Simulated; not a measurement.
## Ladder of methods for the enthalpy of formation of rock-salt SrSe

Reference value: -1.999 eV/atom (measured, 298 K, copied from a table, unchecked, not corrected to a static lattice; as tabulated in the CRC Handbook).

### Question
What do LDA, PBE, revPBE, RPBE, PBEsol-D3(BJ), rVV10, r²SCAN, r²SCAN+rVV10, B3LYP (VWN-RPA form), r²SCAN0, r²SCANh, Hartree–Fock give, and how far is each from the reference?

### Answer

```tsv
level (code)	value (eV/atom)	difference (eV/atom)
LDA	-2.127	-0.128
PBE	-2.072	-0.073
revPBE	-2.017	-0.018
RPBE	-2.001	-0.002
PBEsol-D3(BJ)	-2.134	-0.135
rVV10	-2.117	-0.118
r²SCAN	-2.380	-0.381
r²SCAN+rVV10	-2.391	-0.392
B3LYP (VWN-RPA form)	-2.372	-0.373
r²SCAN0	-2.480	-0.481
r²SCANh	-2.424	-0.425
Hartree–Fock	-2.707	-0.708
```

Once the reference is moved by up to 0.100 eV/atom (a margin picked here for doubts on the reference and the settings, and for temperature and zero-point motion) and values within 0.010 eV/atom count as equal, the nearest can be RPBE (-0.002 eV/atom), revPBE (-0.018 eV/atom), PBE (-0.073 eV/atom), rVV10 (-0.118 eV/atom) or LDA (-0.128 eV/atom). Of all the levels in the table, Hartree–Fock (-0.708 eV/atom) misses by most.

The measured value isn't corrected to a static lattice, so vibrations enter the comparison.  PBE, revPBE, RPBE, r²SCAN, Hartree–Fock: an element that serves as reference has a cell well above its measured volume. Under revPBE and RPBE the chains of trigonal selenium drift far apart, as these levels lack dispersion, so their close agreement with the reference rests on a poorly described element. Hartree–Fock: the cell is over a tenth larger than the published one: the level's own overestimate first of all, though another phase or state, or a fault of the published cell, is possible. Each level is taken at its own relaxed cell. Cutoffs and k meshes differ between the levels. The program's density-functional and Hartree–Fock values are scalar-relativistic unless marked +SOC, with PAW data made under PBE.

Differences are worked out from the printed values.

The program is an electronic-structure code.
